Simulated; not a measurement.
System: Si5H12, net charge 0, singlet state. 
Coordinates optimised at B3LYP-D3(BJ)/def2-TZVP:
```xyz
17

Si     2.9919     0.4445     0.5559
Si     1.3323    -0.3931    -0.8709
Si    -0.7641     0.4615    -0.2633
Si    -2.4582    -0.5449    -1.5302
Si    -1.1133     0.0681     2.0204
H      4.3427    -0.0267     0.1636
H      2.7156    -0.0014     1.9430
H      2.9762     1.9273     0.5265
H      1.2892    -1.8746    -0.7619
H      1.6404    -0.0454    -2.2822
H     -0.7690     1.9302    -0.5038
H     -2.4665    -2.0024    -1.2549
H     -2.2226    -0.3382    -2.9800
H     -3.7880     0.0109    -1.1786
H     -2.4703     0.5016     2.4340
H     -0.1107     0.7977     2.8339
H     -0.9764    -1.3835     2.2934
```
Charge 0, spin multiplicity 1.


Property: enthalpy of formation at 298 K (from the atomisation energy, B3LYP-D3(BJ)/def2-TZVP harmonic zero-point and thermal terms from the program, and the atoms' enthalpies of formation in the G2/97 table, which holds older values for B and Si; no spin-orbit terms, and no core term in the frozen-core levels), in eV. Cores are frozen in the correlated levels unless marked. UHF or UKS for open shells. Spin-orbit coupling is left out. No relativistic terms. The coupled-cluster limit lacks core correlation, which all-electron functionals hold. CBS marks a two-point X^-3 extrapolation of the correlation energy; Hartree-Fock from the larger set.

| level | program | enthalpy of formation at 298 K (eV) |
|---|---|---|
| PBE/def2-TZVPD | unnamed code | 2.77 |
| B97M-V/def2-TZVPD | unnamed code | 1.09 |
| B3LYP/def2-TZVPD | unnamed code | 2.35 |
| PBE0/STO-3G | unnamed code | -18.92 |
| LC-wPBE-D4/def2-TZVPD | unnamed code + dftd4 | 1.78 |
| LC-wPBE/def2-TZVPD | unnamed code | 2.34 |
| wB97X-V/def2-TZVPD | unnamed code | 0.87 |

Q: What does CCSD(T)/CBS(cc-pV(T+d)Z,cc-pV(Q+d)Z) give?

A: 1.31 eV, so wB97X-V/def2-TZVPD differs from it by -0.44 eV.
